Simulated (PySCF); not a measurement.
PySCF job for disilane (H6Si2), SMILES [SiH3][SiH3], PBE/def2-TZVPD. Coordinates come from a TPSSh-D3(BJ)/def2-TZVP optimisation.

```python
import numpy as np
from pyscf import gto, scf, dft, lo
from pyscf.data import radii
from pyscf.prop.polarizability import rks as pol

mol = gto.M(
    atom='''
    Si   -0.00000000    0.00000000   -1.17182224
    Si    0.00000000   -0.00000000    1.17182224
    H    -1.20427218   -0.69528687   -1.68814868
    H     1.20427219   -0.69528687   -1.68814867
    H    -0.00000000    1.39057374   -1.68814868
    H    -1.20427219    0.69528687    1.68814867
    H     1.20427218    0.69528687    1.68814868
    H     0.00000000   -1.39057374    1.68814868
    ''',
    basis='def2-TZVPD',
    charge=0,
    spin=0,
    symmetry=True,
    max_memory=1600,
    verbose=4,
)
mf = dft.RKS(mol, xc='pbe').density_fit(auxbasis='def2-universal-jkfit')
mf.grids.level = 3
mf.conv_tol = 1e-10
mf.max_cycle = 100
mf.kernel()
mf.analyze()

# [left out here: the lines that compute and print the populations, bond orders and multipoles]
```

Program output:

```
PySCF version 2.14.0

[INPUT] verbose = 4
[INPUT] num. atoms = 8
[INPUT] num. electrons = 34
[INPUT] charge = 0
[INPUT] spin (= nelec alpha-beta = 2S) = 0
[INPUT] symmetry True subgroup None
[INPUT] Mole.unit = angstrom
[INPUT] Symbol           X                Y                Z      unit          X                Y                Z       unit  Magmom
[INPUT]  1 Si     0.000000000000   0.000000000000  -1.171822240000 AA    0.000000000000   0.000000000000  -2.214423100274 Bohr   0.0
[INPUT]  2 Si     0.000000000000   0.000000000000   1.171822240000 AA    0.000000000000   0.000000000000   2.214423100274 Bohr   0.0
[INPUT]  3 H     -1.204272180000  -0.695286870000  -1.688148680000 AA   -2.275744599633  -1.313901762306  -3.190138662746 Bohr   0.0
[INPUT]  4 H      1.204272190000  -0.695286870000  -1.688148670000 AA    2.275744618530  -1.313901762306  -3.190138643849 Bohr   0.0
[INPUT]  5 H      0.000000000000   1.390573740000  -1.688148680000 AA    0.000000000000   2.627803524612  -3.190138662746 Bohr   0.0
[INPUT]  6 H     -1.204272190000   0.695286870000   1.688148670000 AA   -2.275744618530   1.313901762306   3.190138643849 Bohr   0.0
[INPUT]  7 H      1.204272180000   0.695286870000   1.688148680000 AA    2.275744599633   1.313901762306   3.190138662746 Bohr   0.0
[INPUT]  8 H      0.000000000000  -1.390573740000   1.688148680000 AA    0.000000000000  -2.627803524612   3.190138662746 Bohr   0.0

nuclear repulsion = 90.7506089683001
point group symmetry = D3d, use subgroup C2h
symmetry origin: [0.00000000e+00 0.00000000e+00 2.61228947e-17]
symmetry axis x: [-1.16058081e-18  1.00000000e+00  2.79531034e-10]
symmetry axis y: [-1.94536212e-10 -2.79531034e-10  1.00000000e+00]
symmetry axis z: [1.00000000e+00 1.10620190e-18 1.94536212e-10]
num. orbitals of irrep Ag = 45
num. orbitals of irrep Bg = 25
num. orbitals of irrep Au = 25
num. orbitals of irrep Bu = 45
number of shells = 60
number of NR pGTOs = 204
number of NR cGTOs = 140
basis = def2-TZVPD
ecp = {}


[settings echo left out]
init E= -581.995543374018
HOMO (Ag) = -0.302399937242882  LUMO (Au) = -0.0520858476211661  gap/eV = 6.81139
cycle= 1 E= -582.265891468488  delta_E= -0.27  |g|= 0.173  |ddm|=  1.9
HOMO (Ag) = -0.256389562845344  LUMO (Au) = -0.0137895967684569  gap/eV = 6.60148
cycle= 2 E= -582.271750979061  delta_E= -0.00586  |g|= 0.0753  |ddm|= 0.283
HOMO (Ag) = -0.265158065576779  LUMO (Au) = -0.021417478536109  gap/eV = 6.63252
cycle= 3 E= -582.272897058885  delta_E= -0.00115  |g|= 0.0132  |ddm|= 0.0711
HOMO (Ag) = -0.268062024755206  LUMO (Au) = -0.0235156336087758  gap/eV = 6.65445
cycle= 4 E= -582.272956801354  delta_E= -5.97e-05  |g|= 0.00426  |ddm|= 0.0147
HOMO (Ag) = -0.267218384096102  LUMO (Au) = -0.022934896961079  gap/eV = 6.64729
cycle= 5 E= -582.272964002301  delta_E= -7.2e-06  |g|= 0.000979  |ddm|= 0.00604
HOMO (Ag) = -0.26734430511581  LUMO (Au) = -0.0230051992662563  gap/eV = 6.64881
cycle= 6 E= -582.272964290807  delta_E= -2.89e-07  |g|= 9.86e-05  |ddm|= 0.00139
HOMO (Ag) = -0.267328153797067  LUMO (Au) = -0.0229921805331408  gap/eV = 6.64872
cycle= 7 E= -582.272964294069  delta_E= -3.26e-09  |g|= 7.68e-06  |ddm|= 9.21e-05
HOMO (Ag) = -0.267327155279764  LUMO (Au) = -0.0229919695992908  gap/eV = 6.64870
cycle= 8 E= -582.272964294082  delta_E= -1.39e-11  |g|= 6.59e-07  |ddm|= 9.88e-06
HOMO (Ag) = -0.267327175661919  LUMO (Au) = -0.0229918934605902  gap/eV = 6.64870
Extra cycle  E= -582.272964294083  delta_E= -6.82e-13  |g|= 3.7e-07  |ddm|= 1.39e-06
converged SCF energy = -582.272964294083
**** SCF Summaries ****
Total Energy =                        -582.272964294083181
Nuclear Repulsion Energy =              90.750608968300057
One-electron Energy =                 -986.810212730016246
Two-electron Energy =                  313.786639467632995
Two-electron Coulomb Energy =          357.486342526229578
DFT Exchange-Correlation Energy =      -43.699703058596597
HOMO-LUMO gap [eV] =                     6.648701682285985
Wave-function symmetry = Ag
occupancy for each irrep:     Ag   Bg   Au   Bu
                               7    2    2    6
**** MO energy ****
MO #1 (Bu #1), energy= -65.3967164065483 occ= 2
MO #2 (Ag #1), energy= -65.3967145651388 occ= 2
MO #3 (Ag #2), energy= -5.04698291474105 occ= 2
MO #4 (Bu #2), energy= -5.04691413286153 occ= 2
MO #5 (Ag #3), energy= -3.45696047353081 occ= 2
MO #6 (Au #1), energy= -3.45644069506808 occ= 2
MO #7 (Bu #3), energy= -3.45644068816303 occ= 2
MO #8 (Bg #1), energy= -3.45639191936284 occ= 2
MO #9 (Ag #4), energy= -3.45639191245918 occ= 2
MO #10 (Bu #4), energy= -3.45638931593278 occ= 2
MO #11 (Ag #5), energy= -0.516026277152754 occ= 2
MO #12 (Bu #5), energy= -0.458144581273046 occ= 2
MO #13 (Bu #6), energy= -0.32667062738734 occ= 2
MO #14 (Au #2), energy= -0.326670467581127 occ= 2
MO #15 (Ag #6), energy= -0.30358267515178 occ= 2
MO #16 (Bg #2), energy= -0.30358247459317 occ= 2
MO #17 (Ag #7), energy= -0.267327175661919 occ= 2
MO #18 (Au #3), energy= -0.0229918934605902 occ= 0
[...]
MO #121 (Bu #39), energy= 2.34984351636958 occ= 0
MO #122 (Ag #39), energy= 2.40814255220982 occ= 0
MO #123 (Bu #40), energy= 2.44567106960357 occ= 0
MO #124 (Au #23), energy= 2.44567162084744 occ= 0
MO #125 (Ag #40), energy= 2.45693875647092 occ= 0
MO #126 (Bg #23), energy= 2.45693946217852 occ= 0
MO #127 (Ag #41), energy= 2.64397023930275 occ= 0
MO #128 (Bu #41), energy= 2.81015709543244 occ= 0
MO #129 (Ag #42), energy= 2.84669066992971 occ= 0
MO #130 (Bg #24), energy= 2.84669098807844 occ= 0
MO #131 (Bu #42), energy= 2.9119312594036 occ= 0
MO #132 (Au #24), energy= 2.91193247396639 occ= 0
MO #133 (Ag #43), energy= 6.1500223816943 occ= 0
MO #134 (Bg #25), energy= 6.1500225804465 occ= 0
MO #135 (Au #25), energy= 6.16416723097164 occ= 0
MO #136 (Bu #43), energy= 6.16416725666685 occ= 0
MO #137 (Ag #44), energy= 6.21584196891606 occ= 0
MO #138 (Bu #44), energy= 6.26124007036944 occ= 0
MO #139 (Ag #45), energy= 10.5609193918615 occ= 0
MO #140 (Bu #45), energy= 10.5787769325347 occ= 0
 ** Mulliken pop on meta-lowdin orthogonal AOs  **
 ** Mulliken pop  **
pop of  0 Si 1s           1.99998
pop of  0 Si 2s           1.99955
pop of  0 Si 3s           1.12964
pop of  0 Si 4s           0.00334
pop of  0 Si 5s           0.00030
pop of  0 Si 6s           0.00011
pop of  0 Si 2px          1.99978
pop of  0 Si 2py          1.99978
pop of  0 Si 2pz          1.99978
pop of  0 Si 3px          0.86796
pop of  0 Si 3py          0.86796
pop of  0 Si 3pz          0.90150
pop of  0 Si 4px          0.00606
pop of  0 Si 4py          0.00606
pop of  0 Si 4pz          0.00556
pop of  0 Si 5px          0.00048
pop of  0 Si 5py          0.00048
pop of  0 Si 5pz          0.00014
pop of  0 Si 6px          0.00007
pop of  0 Si 6py          0.00007
pop of  0 Si 6pz          0.00004
pop of  0 Si 3dxy         0.00489
pop of  0 Si 3dyz         0.00125
pop of  0 Si 3dz^2        0.00753
pop of  0 Si 3dxz         0.00125
pop of  0 Si 3dx2-y2      0.00489
pop of  0 Si 4dxy         0.00101
pop of  0 Si 4dyz         0.00162
pop of  0 Si 4dz^2        0.00067
pop of  0 Si 4dxz         0.00162
pop of  0 Si 4dx2-y2      0.00101
pop of  0 Si 5dxy         0.00024
pop of  0 Si 5dyz         0.00026
pop of  0 Si 5dz^2        0.00019
pop of  0 Si 5dxz         0.00026
pop of  0 Si 5dx2-y2      0.00024
pop of  0 Si 4f-3         0.00085
pop of  0 Si 4f-2         0.00009
pop of  0 Si 4f-1         0.00010
pop of  0 Si 4f+0         0.00137
pop of  0 Si 4f+1         0.00010
pop of  0 Si 4f+2         0.00009
pop of  0 Si 4f+3         0.00000
pop of  1 Si 1s           1.99998
pop of  1 Si 2s           1.99955
pop of  1 Si 3s           1.12964
pop of  1 Si 4s           0.00334
pop of  1 Si 5s           0.00030
pop of  1 Si 6s           0.00011
pop of  1 Si 2px          1.99978
pop of  1 Si 2py          1.99978
pop of  1 Si 2pz          1.99978
pop of  1 Si 3px          0.86796
pop of  1 Si 3py          0.86796
pop of  1 Si 3pz          0.90150
pop of  1 Si 4px          0.00606
pop of  1 Si 4py          0.00606
pop of  1 Si 4pz          0.00556
pop of  1 Si 5px          0.00048
pop of  1 Si 5py          0.00048
pop of  1 Si 5pz          0.00014
pop of  1 Si 6px          0.00007
pop of  1 Si 6py          0.00007
pop of  1 Si 6pz          0.00004
pop of  1 Si 3dxy         0.00489
pop of  1 Si 3dyz         0.00125
pop of  1 Si 3dz^2        0.00753
pop of  1 Si 3dxz         0.00125
pop of  1 Si 3dx2-y2      0.00489
pop of  1 Si 4dxy         0.00101
pop of  1 Si 4dyz         0.00162
pop of  1 Si 4dz^2        0.00067
pop of  1 Si 4dxz         0.00162
pop of  1 Si 4dx2-y2      0.00101
pop of  1 Si 5dxy         0.00024
pop of  1 Si 5dyz         0.00026
pop of  1 Si 5dz^2        0.00019
pop of  1 Si 5dxz         0.00026
pop of  1 Si 5dx2-y2      0.00024
pop of  1 Si 4f-3         0.00085
pop of  1 Si 4f-2         0.00009
pop of  1 Si 4f-1         0.00010
pop of  1 Si 4f+0         0.00137
pop of  1 Si 4f+1         0.00010
pop of  1 Si 4f+2         0.00009
pop of  1 Si 4f+3         0.00000
pop of  2 H 1s            1.05215
pop of  2 H 2s            0.00310
pop of  2 H 3s            0.00041
pop of  2 H 2px           0.00176
pop of  2 H 2py           0.00074
pop of  2 H 2pz           0.00057
pop of  2 H 3px           0.00059
pop of  2 H 3py           0.00065
pop of  2 H 3pz           0.00065
pop of  3 H 1s            1.05215
pop of  3 H 2s            0.00310
pop of  3 H 3s            0.00041
pop of  3 H 2px           0.00176
pop of  3 H 2py           0.00074
pop of  3 H 2pz           0.00057
pop of  3 H 3px           0.00059
pop of  3 H 3py           0.00065
pop of  3 H 3pz           0.00065
pop of  4 H 1s            1.05215
pop of  4 H 2s            0.00310
pop of  4 H 3s            0.00041
pop of  4 H 2px           0.00024
pop of  4 H 2py           0.00227
pop of  4 H 2pz           0.00057
pop of  4 H 3px           0.00068
pop of  4 H 3py           0.00055
pop of  4 H 3pz           0.00065
pop of  5 H 1s            1.05215
pop of  5 H 2s            0.00310
pop of  5 H 3s            0.00041
pop of  5 H 2px           0.00176
pop of  5 H 2py           0.00074
pop of  5 H 2pz           0.00057
pop of  5 H 3px           0.00059
pop of  5 H 3py           0.00065
pop of  5 H 3pz           0.00065
pop of  6 H 1s            1.05215
pop of  6 H 2s            0.00310
pop of  6 H 3s            0.00041
pop of  6 H 2px           0.00176
pop of  6 H 2py           0.00074
pop of  6 H 2pz           0.00057
pop of  6 H 3px           0.00059
pop of  6 H 3py           0.00065
pop of  6 H 3pz           0.00065
pop of  7 H 1s            1.05215
pop of  7 H 2s            0.00310
pop of  7 H 3s            0.00041
pop of  7 H 2px           0.00024
pop of  7 H 2py           0.00227
pop of  7 H 2pz           0.00057
pop of  7 H 3px           0.00068
pop of  7 H 3py           0.00055
pop of  7 H 3pz           0.00065
 [note: PySCF takes these on meta-Lowdin orbitals]
 ** Mulliken atomic charges  **
charge of    0Si =      0.18182
charge of    1Si =      0.18182
charge of    2H =     -0.06061
charge of    3H =     -0.06061
charge of    4H =     -0.06061
charge of    5H =     -0.06061
charge of    6H =     -0.06061
charge of    7H =     -0.06061
Dipole moment(X, Y, Z, Debye):  0.00000, -0.00000, -0.00000
Mulliken charges [ 0.0392  0.0392 -0.0131 -0.0131 -0.0131 -0.0131 -0.0131 -0.0131] spin [0. 0. 0. 0. 0. 0. 0. 0.]
lowdin charges [ 0.3789  0.3789 -0.1263 -0.1263 -0.1263 -0.1263 -0.1263 -0.1263] spin [0. 0. 0. 0. 0. 0. 0. 0.]
meta_lowdin charges [ 0.1818  0.1818 -0.0606 -0.0606 -0.0606 -0.0606 -0.0606 -0.0606] spin [0. 0. 0. 0. 0. 0. 0. 0.]
IAO charges [ 0.2594  0.2594 -0.0865 -0.0865 -0.0865 -0.0865 -0.0865 -0.0865] spin [0. 0. 0. 0. 0. 0. 0. 0.]
bond order Si1-Si2: Mayer 0.874, Wiberg (Lowdin) 1.087
bond order Si1-H3: Mayer 0.925, Wiberg (Lowdin) 0.970
bond order Si2-H3: Mayer 0.027, Wiberg (Lowdin) 0.148
bond order Si1-H4: Mayer 0.925, Wiberg (Lowdin) 0.970
bond order Si2-H4: Mayer 0.027, Wiberg (Lowdin) 0.148
bond order H3-H4: Mayer 0.020, Wiberg (Lowdin) 0.130
bond order Si1-H5: Mayer 0.926, Wiberg (Lowdin) 0.970
bond order Si2-H5: Mayer 0.027, Wiberg (Lowdin) 0.148
bond order H3-H5: Mayer 0.020, Wiberg (Lowdin) 0.130
bond order H4-H5: Mayer 0.020, Wiberg (Lowdin) 0.130
bond order Si1-H6: Mayer 0.027, Wiberg (Lowdin) 0.148
bond order Si2-H6: Mayer 0.925, Wiberg (Lowdin) 0.970
bond order Si1-H7: Mayer 0.027, Wiberg (Lowdin) 0.148
bond order Si2-H7: Mayer 0.925, Wiberg (Lowdin) 0.970
bond order H6-H7: Mayer 0.020, Wiberg (Lowdin) 0.130
bond order Si1-H8: Mayer 0.027, Wiberg (Lowdin) 0.148
bond order Si2-H8: Mayer 0.926, Wiberg (Lowdin) 0.970
bond order H6-H8: Mayer 0.020, Wiberg (Lowdin) 0.130
bond order H7-H8: Mayer 0.020, Wiberg (Lowdin) 0.130
dipole / D [ 0. -0.  0.] traceless quadrupole (Buckingham) / D A [[ 0.4121 -0.     -0.    ]
 [-0.      0.412   0.    ]
 [-0.      0.     -0.8241]]
ESP charges [ 0.1176  0.1176 -0.0394 -0.0394 -0.0388 -0.0394 -0.0394 -0.0388]
Isotropic polarizability 64.7369080274
Polarizability anisotropy 20.7471620951
```

Self-consistency was reached.

Cost: roughly 30 core-seconds.
